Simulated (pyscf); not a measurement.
Optimised with ωB97X-D3(BJ)/def2-SVP in PySCF.

**Question.** For the elementary gas-phase step F–C(F)(SiH₃)–O–SiH₃ + HF → HO–C(F)(F)–SiH₃ + F–SiH₃ (singlet surface; O–Si, F–H broken, H–O, F–Si formed), what barrier and reaction energy does ωB97M-D3(BJ)/def2-TZVP give, measured from the separated reactants?…

**Answer.** ΔE‡ = 20.9 kcal/mol, ΔE = -12.4 kcal/mol. Zero-point energy shifts the barrier by +0.8 kcal/mol. It is a four-centre exchange, with an imaginary mode of 670i cm⁻¹. On the reactant side the descent ends in a complex (not fully relaxed), 5.3 kcal/mol under the separated species and 27.0 kcal/mol under the saddle at ωB97X-D3(BJ)/def2-TZVP. F–C(F)(SiH₃)–O–SiH₃ lies 79.3 kcal/mol over its isomer F–CH₂–SiH₂–O–SiH₂–F (electronic energy, ωB97M-D3(BJ)). HO–C(F)(F)–SiH₃ lies 26.6 kcal/mol over its isomer F–CH(F)–O–SiH₃ (electronic energy, ωB97M-D3(BJ)). This is the saddle that the search found; another between the same sides may lie lower.
